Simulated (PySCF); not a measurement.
Lewis adducts of In(F)3. Isolated molecules, 0 K electronic values unless said otherwise. One relaxed conformer stands for each flexible species; it need not be the lowest. Strings in code marks are SMILES.

The LUMO from two functionals at the same geometries (PBE0-D4/def2-SVP), both in PySCF: PBE-D3(BJ)/def2-TZVP and PBE0-D4/def2-TZVP. 

```json
[
 {"species": "adduct with NH3 ([In(F)3(NH3)])", "PBE-D3(BJ)/def2-TZVP (eV)": "-2.78"},
 {"species": "free base pyridine (`c1ccncc1`)", "PBE-D3(BJ)/def2-TZVP (eV)": "-1.78"},
 {"species": "adduct with CH3CN", "PBE-D3(BJ)/def2-TZVP (eV)": "-2.49"},
 {"species": "adduct with CH3OH ([In(F)3(CH3OH)])", "PBE-D3(BJ)/def2-TZVP (eV)": "-3.30"}
]
```

### Question
What does PBE0-D4/def2-TZVP give for each?

### Answer

- adduct with NH3 ([In(F)3(NH3)]): -1.84
- free base pyridine (`c1ccncc1`): -0.83
- adduct with CH3CN: -1.50
- adduct with CH3OH ([In(F)3(CH3OH)]): -2.34
Over these rows, drawn at random from the members with no instability flagged (it was tested for open shells, ions and some series alone), PBE minus PBE0-D4: mean -0.96 eV, from -0.99 eV to -0.94 eV.
